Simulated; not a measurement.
## What a trial cell of Sr₂Pd relaxes into

Theory: DFT PBE, scalar-relativistic, plane waves, PAW. Cutoff 420 eV, Γ-centred k mesh, Gaussian smearing, no spin polarisation in the final step.

Sr₂Pd was placed on the anti-beta-cristobalite structure type (Fd-3m, No. 227), with Pd in place of Si, Sr in place of O, at a guessed volume.

```xyz
6
Lattice="0.0000 4.8998 4.8998 4.8998 0.0000 4.8998 4.8998 4.8998 0.0000" Properties=species:S:1:pos:R:3 pbc="T T T"
Sr    6.1247    6.1247    6.1247
Sr    6.1247    3.6748    3.6748
Sr    3.6748    3.6748    6.1247
Sr    3.6748    6.1247    3.6748
Pd    4.8998    4.8998    4.8998
Pd    7.3497    7.3497    7.3497
```

Steps on the 4×4×4 mesh (6 atoms). 11 of 11 steps are shown, and the free energy counts from the last. Trial steps that were taken back and renewals of the plane-wave basis can be among the rows.

| step | ΔF (meV/atom) | V (Å³/atom) | P (GPa) |
| --- | --- | --- | --- |
| 1 | 3548.4 | 39.21 | 44.37 |
| 2 | 2234.5 | 45.23 | 27.23 |
| 3 | 1354.6 | 51.84 | 16.43 |
| 4 | 789.7 | 59.05 | 9.22 |
| 5 | 473.1 | 67.12 | 3.65 |
| 6 | 404.5 | 73.70 | -0.22 |
| 7 | 194.6 | 73.70 | 3.50 |
| 8 | 82.2 | 80.41 | 1.98 |
| 9 | 10.3 | 90.02 | 0.55 |
| 10 | 2.4 | 94.33 | 0.08 |
| 11 | 0.0 | 94.33 | 0.14 |

A final relaxation ran on a 6×6×6 mesh. The relaxed crystal, Fd-3m (No. 227):

Space group Fd-3m:1 (No. 227). a = 13.202 Å, b = 13.202 Å, c = 13.202 Å, α = 90.00°, β = 90.00°, γ = 90.00°
| atom | site | symmetry | x | y | z |
| --- | --- | --- | --- | --- | --- |
| Sr | 16c | .-3m | 0.1250 | 0.1250 | 0.1250 |
| Pd | 8a | -43m | 0.5000 | 0.0000 | 0.5000 |

| Property | Result |
| --- | --- |
| Volume per atom | 95.88 Å³ |
| Density | 1.63 g/cm³ |
| Energy over the elements | 0.25 eV/atom |
| Gap on the 6×6×6 mesh | 0 eV (a metal) |

The zero of energy is the elements' standard structures at the same level; no fitted shifts are applied.

The final run used a 6×6×6 mesh on its 6-atom cell and 0.10 eV smearing. For metals, differences of a few meV/atom aren't resolved.

A structure relaxed within its symmetry needn't be a true minimum.

Cost: 3 runs of about 3.8 core-minutes in all, on Arm Neoverse V1 (shared hosts).